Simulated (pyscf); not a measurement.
Four-centre exchange: HO–Zr(OH)(OH)–Cl + HO–SiH₃ -> HO–SiH₂–O–Zr(OH)(OH)–Cl + H₂

Gas phase, singlet surface, charge 0. Bonds broken: O1–H6, Si10–H12. Bonds formed: O1–Si10, H6–H12. Optimised with ωB97X-D3(BJ)/def2-SVP in PySCF.

Transition state (Å):

```xyz
14

O     -0.7828     0.3102     1.4831
Zr    -1.7761    -0.2176    -0.0278
O      0.3269    -0.7291    -0.4623
O     -3.4038     0.7979    -0.1527
Cl    -2.4570    -2.4968    -0.3113
H      0.5078     0.1003     1.7558
H      0.7823    -0.9855    -1.2724
H     -4.2129     1.3042    -0.2147
O     -0.5944     1.3990    -0.9903
Si     0.7766     0.9407     0.1408
H     -0.9197     2.3014    -0.8676
H      1.4329     0.1417     1.5440
H      0.7669     2.2386     0.8789
H      2.0513     0.9926    -0.6405
```

One imaginary mode, 1155i cm⁻¹; descent along it reached the two sides named, in the forms told below.

```tsv
bond	change	reactant side (Å)	saddle	product side
O1–H6	breaks	0.929	1.336	2.541
Si10–H12	breaks	1.500	1.743	3.7
O1–Si10	forms	4.2	2.152	1.640
H6–H12	forms	4.4	0.950	0.761
```

Electronic energies relative to the separated reactants (kcal/mol):

```json
[
 {"level": "ωB97X-D3(BJ)/def2-TZVP", "barrier": "28.1", "reaction energy": "-30.9", "reverse barrier": "59.1"},
 {"level": "PBE/def2-TZVP", "barrier": "30.2", "reaction energy": "-22.4", "reverse barrier": "52.6"},
 {"level": "r²SCAN/def2-TZVP", "barrier": "28.4", "reaction energy": "-27.4", "reverse barrier": "55.8"},
 {"level": "B3LYP-D3(BJ)/def2-TZVP", "barrier": "36.1", "reaction energy": "-25.6", "reverse barrier": "61.7"},
 {"level": "PBE0-D3(BJ)/def2-TZVP", "barrier": "30.0", "reaction energy": "-24.7", "reverse barrier": "54.7"},
 {"level": "M06-2X/def2-TZVP", "barrier": "32.6", "reaction energy": "-29.8", "reverse barrier": "62.4"},
 {"level": "ωB97M-D3(BJ)/def2-TZVP", "barrier": "34.8", "reaction energy": "-25.0", "reverse barrier": "59.9"},
 {"level": "HF/def2-TZVP", "barrier": "66.9", "reaction energy": "-18.9", "reverse barrier": "85.8"}
]
```

With ωB97M-D3(BJ)/def2-TZVP energies and thermal terms (ideal gas, 1 atm, RRHO with modes under 100 cm⁻¹ raised to 100, one conformer, R ln 2 for chiral ones without a mode under 150 cm⁻¹), in kcal/mol:

```json
[
 {"T (K)": "298", "ΔH‡": "34.9", "ΔG‡": "50.5", "ΔH": "-27.1", "ΔG": "-22.3"},
 {"T (K)": "600", "ΔH‡": "34.2", "ΔG‡": "66.7", "ΔH": "-26.2", "ΔG": "-17.8"},
 {"T (K)": "900", "ΔH‡": "34.5", "ΔG‡": "82.9", "ΔH": "-25.4", "ΔG": "-13.8"},
 {"T (K)": "1200", "ΔH‡": "35.1", "ΔG‡": "98.9", "ΔH": "-24.8", "ΔG": "-10.0"}
]
```

On the reactant side the descent ends in an adduct with a O–Zr, O–Si contact (not fully relaxed), 15.3 kcal/mol under the separated species and 43.4 kcal/mol under the saddle at ωB97X-D3(BJ)/def2-TZVP. On the product side the descent ends in an adduct with a O–Zr, Si–Zr contact (not fully relaxed), 0.8 kcal/mol under the separated species and 59.8 kcal/mol under the saddle at ωB97X-D3(BJ)/def2-TZVP. HO–SiH₂–O–Zr(OH)(OH)–Cl is closed into a ring by a dative O–Zr contact; Si only sits near Zr across that ring and isn't bonded to it. This is the saddle that the search found; another between the same sides may lie lower. Elements past Kr carry the def2 core potentials, without spin-orbit coupling.
